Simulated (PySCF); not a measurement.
**BH4O− (SMILES [BH3-]O): SVWN5/STO-6G**

What is the vertical ionisation energy of BH4O− at SVWN5/STO-6G? 

The results are computed with PySCF 2.14.0.

7 further runs of the same task are left out: 7 set aside as unsound or not needed.

### 1 Starting point

BH4O− has 6 atoms, charge -1, and is taken as a singlet. As SMILES, `[BH3-]O`. The shape is that of a GFN2-xTB optimisation.

Bond lengths: B1–O2 1.506 Å, B1–H3 1.247 Å, B1–H4 1.218 Å, B1–H5 1.247 Å, O2–H6 0.957 Å. Angles: B1–O2–H6 105.4°, O2–B1–H3 110.8°, O2–B1–H4 108.0°, O2–B1–H5 110.8°, H3–B1–H4 109.7°, H3–B1–H5 107.7°, H4–B1–H5 109.8°.

### 2 The energy at SVWN5/STO-6G

The input, run.py:

```python
# [BH3-]O
from pyscf import gto, dft

mol = gto.Mole()
mol.atom = '''
B   -0.074670  -0.173680  -0.316420
O   -0.013550   1.016190   0.603980
H    1.062740  -0.650510  -0.499740
H   -0.542300   0.195170  -1.379270
H   -0.789000  -1.072510   0.169030
H    0.356770   0.685330   1.422430
'''
mol.basis = 'sto-6g'
mol.charge = -1
mol.max_memory = 1860
mol.verbose = 3
mol.build()

calc0 = dft.RKS(mol, xc='svwn')
calc0.grids.level = 5
calc0.conv_tol = 1e-10
calc0.kernel()
if not calc0.converged:
    calc0 = calc0.newton().run(calc0.mo_coeff, calc0.mo_occ)

energy = calc0.e_tot
print('Final energy', energy)
```

Command:

```
$ OMP_NUM_THREADS=1 python run.py
```

Output:

```text
converged SCF energy = -101.090021042275
Final energy -101.09002104227496
```

Run time: 2.2 s. Hardware: 1 thread of Arm Neoverse V1, shared host; peak memory 0.13 GiB.

### 3 Doublet neutral BH4O at the same level

The input, input.py:

```python
from pyscf import gto, dft

mol = gto.M(
    atom='''
B       -0.074670      -0.173680      -0.316420
O       -0.013550       1.016190       0.603980
H        1.062740      -0.650510      -0.499740
H       -0.542300       0.195170      -1.379270
H       -0.789000      -1.072510       0.169030
H        0.356770       0.685330       1.422430
''',
    spin=1,
    verbose=3,
    basis='sto-6g',
    charge=0,
    max_memory=1860,
)

mf = dft.UKS(mol, xc='svwn')
mf.conv_tol = 1e-10
mf.grids.level = 5
mf.kernel()
if not mf.converged:
    mf = mf.newton().run(mf.mo_coeff, mf.mo_occ)

energy = mf.e_tot
print('E(%s) = %.9f' % ('SVWN5', energy))
```

Command:

```
$ OMP_NUM_THREADS=1 python input.py
```

Output:

```text
converged SCF energy = -101.136923117726  <S^2> = 0.75145854  2S+1 = 2.001458
E(SVWN5) = -101.136923118
```

Wall time 3.3 s (1 thread of Arm Neoverse V1, shared host); peak memory 0.13 GiB.

### 4 Outcome

Level: SVWN5/STO-6G.

| quantity | value |
| --- | --- |
| singlet BH4O−: total energy | -101.09002 Eh |
| singlet BH4O−: HOMO energy | 6.99 eV |
| singlet BH4O−: LUMO energy | 16.56 eV |
| singlet BH4O−: HOMO–LUMO gap (to an unbound level, set by the basis) | 9.57 eV |
| doublet neutral BH4O: total energy | -101.13692 Eh |
| doublet neutral BH4O: dipole moment | 2.72 D |
| doublet neutral BH4O: HOMO energy (highest over α and β) | -4.80 eV |
| doublet neutral BH4O: LUMO energy (lowest over α and β) | -3.96 eV |
| doublet neutral BH4O: ⟨S²⟩ | 0.751 |
| vertical detachment energy (to the doublet neutral) | -1.276 eV |

What this shows: The species is unbound against losing an electron at this level, by 1.28 eV (−29 kcal/mol); missing correlation or diffuse functions can give that sign where the real anion is bound. In a minimal basis such a difference can be off by several eV, whatever the method. Mulliken charges (singlet BH4O−) run from -0.42 on O2 to +0.12 on H6; they depend strongly on the basis. The HOMO (singlet BH4O−) lies at positive energy, 6.99 eV, as semi-local functionals often give for anions; only total energies tell whether the electron is bound.
